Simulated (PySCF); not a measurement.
# Dipole moment and polarisability across levels of theory

Species: C5H8.
SMILES with atom numbers: `[CH2:1]=[C:2]=[C:3]([CH3:4])[CH3:5]` (hydrogens: H6, H7 on C1; H8, H9, H10 on C4; H11, H12, H13 on C5)

PySCF, dipoles from the SCF density, polarisabilities from static response with core orbitals frozen. Isolated species at its PBE0-D3(BJ)/def2-SVP geometry, gas phase.

Q: How do dipole and polarisability depend on functional and basis here?

A: 

| level | μ (D) | error (%) | α (Å³) | anisotropy (Å³) |
| --- | --- | --- | --- | --- |
| PBE0/def2-SVPD | 0.609 | +10.8 | 9.86 | 6.52 |
| wB97X-D/def2-SVPD | 0.614 | +11.8 | 9.83 | 6.43 |
| LC-wPBE/def2-SVPD | 0.592 | +7.8 | 9.55 | 6.30 |
| PBE0/6-31G* | 0.576 | +4.9 | 8.14 | 7.02 |
| PBE0/6-31+G* | 0.638 | +16.2 | 9.26 | 7.00 |
| PBE0/def2-SVP | 0.635 | +15.6 | 8.57 | 6.91 |
| PBE0/aug-cc-pVDZ | 0.634 | +15.5 | 10.12 | 6.64 |
| PBE0/def2-TZVP | 0.627 | +14.2 | 9.62 | 6.87 |
| PBE0/def2-TZVPD | 0.632 | +15.2 | 10.08 | 6.57 |

Reference dipole: 0.549 D (measured, gas; NIST CCCBDB Release 22 (SRD 101), experimental dipoles). The anisotropy is √(½[(α1 − α2)² + (α2 − α3)² + (α3 − α1)²]). For the dipole, the smallest error is 4.9% (PBE0/6-31G*) and the largest 16.2% (PBE0/6-31+G*). The dipole runs from 0.58 D (PBE0/6-31G*) to 0.64 D (PBE0/6-31+G*). No reference polarisability is at hand; against PBE0 in the largest diffuse basis at hand (def2-TZVPD) the other PBE0 rows deviate by 6-31G* -19%, 6-31+G* -8%, def2-SVP -15%, def2-SVPD -2%, aug-cc-pVDZ 0%, def2-TZVP -5%. With PBE0 the polarisability is 8.78 Å³ without diffuse functions (mean of 6-31G*, def2-SVP and def2-TZVP) and 9.83 Å³ with them (mean of 6-31+G*, def2-SVPD, aug-cc-pVDZ and def2-TZVPD). Measured values can belong to vibrating molecules and may average over conformers; the computed ones are for one fixed geometry.

Run times: 9 timed runs behind this (inputs of 13 atoms) took 6.7 to 66 s of wall time each (median 20 s), on one thread (processor not recorded). For example: TDDFT PBE0/6-31G*, 6.7 s; TDDFT PBE0/def2-SVP, 8.5 s; TDDFT PBE0/aug-cc-pVDZ, 17 s; TDDFT PBE0/def2-TZVPD, 28 s; TDDFT wB97X-D/def2-SVPD, 44 s; TDDFT LC-wPBE/def2-SVPD, 66 s. Each time covers all that its run computed.
